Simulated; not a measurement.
**RPA@PBE/aug-cc-pVTZ run of OH− (hydroxide)**

Aim: the vertical ionisation energy of OH− (hydroxide) at RPA@PBE/aug-cc-pVTZ, from 2 runs. 

Program for the calculation: unnamed code.

**1. Starting point**

OH−: 2 atoms, total charge -1, spin state singlet. SMILES: `[OH-]`. Geometry: relaxed at PBE0-D4/def2-TZVPD.

Bond lengths: O1–H2 0.964 Å.

**2. The energy at RPA@PBE/aug-cc-pVTZ**

in.yaml reads:

```yaml
crystal:
  periodic: [false, false, false]
  atoms:
    - symbol: O
      position_ang: [0.411800, -0.131800, 0.212500]
    - symbol: H
      position_ang: [-0.411800, 0.131800, -0.212500]
basis:
  gaussian:
    orbitals: aug-cc-pVTZ
total_charge: -1
hamiltonian:
  xc: pbe
correlation:
  method: rpa
  frozen_orbitals: {H: 0, O: 1}
accuracy: high
```

The run is started by

```
$ dft run in.yaml --threads 1 --pin off --max-ram 3480MiB --events-out events.jsonl --progress --plain --runs-dir runs
```

Standard output:

```text
Warning: RAYON_NUM_THREADS=1 ignored (pool sized by the plan → 1); use --threads N
Functional definition: PBE
  name "PBE"
  parameter kappa = 0.804
  parameter beta = 0.06672455060314922
  exchange = pbe_x(kappa = kappa, mu = beta*pi^2/3)
  correlation = pbe_c(beta = beta)
898 factors; integrals over basis functions are off by at most 3.4e-9 eV
mean field evaluation 1: about -2016.8672 eV, gradient 1.1e2 eV
mean field evaluation 2: about -2016.1580 eV, gradient 1.1e2 eV
mean field evaluation 4: about -2043.6682 eV, gradient 9.9e1 eV
mean field evaluation 8: about -2062.0992 eV, gradient 5.1e-1 eV
mean field evaluation 16: about -2061.3770 eV, gradient 5.1e-6 eV
mean field evaluation 32: about -2048.6878 eV, gradient 2.9e-2 eV
mean field evaluation 64: about -2048.6878 eV, gradient 1.5e-4 eV
mean field evaluation 96: about -2025.9840 eV, gradient 8.9e1 eV
mean field -2061.37697915 eV, -75.7542067322 hartree, gradient 7.7e-10 eV, S^2 0.000000; 4 other end points of the search recorded, 0 dependent functions left out
1 core orbitals not correlated: weight in the atoms' cores, before any rotation towards them, 1.000 or more for the frozen orbitals, at most 0.000 for the correlated occupied ones
reference -2051.69600097 eV, -75.3984373461 hartree; 4, 4 occupied and 64, 64 virtual orbitals, 898 factors
Total energy: -2063.46409462 eV, -75.8309068110 hartree
```

Run time: 5.1 s. Hardware: 1 thread of Arm Neoverse V1, shared host; peak memory 0.15 GiB.

**3. Doublet neutral OH at the same level**

job.yaml reads:

```yaml
crystal:
  periodic: [false, false, false]
  atoms:
    - {symbol: O, position_ang: [0.411800, -0.131800, 0.212500]}
    - {symbol: H, position_ang: [-0.411800, 0.131800, -0.212500]}
basis:
  gaussian:
    orbitals: aug-cc-pVTZ
accuracy: high
magnetization:
  spin_polarized: true
  initial_magnetization: 1
hamiltonian:
  xc: pbe
correlation:
  method: rpa
  frozen_orbitals: {H: 0, O: 1}
```

The run is started by

```
$ dft run job.yaml --threads 1 --pin off --max-ram 3480MiB --events-out events.jsonl --progress --plain --runs-dir runs
```

Standard output (excerpt; [...] marks lines left out):

```text
Warning: RAYON_NUM_THREADS=1 ignored (pool sized by the plan → 1); use --threads N
[... 2 set-up lines as earlier in the session ...]
[...]
898 factors; integrals over basis functions are off by at most 3.4e-9 eV
[...]
mean field -2059.41754333 eV, -75.6821987940 hartree, gradient 1.0e-7 eV, S^2 0.752292; 4 other end points of the search recorded, 0 dependent functions left out
1 core orbitals not correlated: weight in the atoms' cores, before any rotation towards them, 1.000 or more for the frozen orbitals, at most 0.000 for the correlated occupied ones
reference -2052.09268770 eV, -75.4130153147 hartree; 4, 3 occupied and 64, 65 virtual orbitals, 898 factors
Total energy: -2061.54137695 eV, -75.7602482402 hartree
```

Wall time 3 s (1 thread of Arm Neoverse V1, shared host); peak memory 0.17 GiB.

**4. What came out**

At RPA@PBE/aug-cc-pVTZ, 1 core orbital frozen:

```
                                             quantity         value
                            singlet OH−: total energy  -75.83091 Eh
        singlet OH−: RPA correlation energy (valence)    -432.5 mEh
                     doublet neutral OH: total energy  -75.76025 Eh
 doublet neutral OH: RPA correlation energy (valence)    -347.2 mEh
doublet neutral OH: ⟨S²⟩ of the reference determinant         0.752
  vertical detachment energy (to the doublet neutral)      1.923 eV
```

In words: Removing an electron at fixed nuclei costs 1.92 eV (186 kJ/mol).
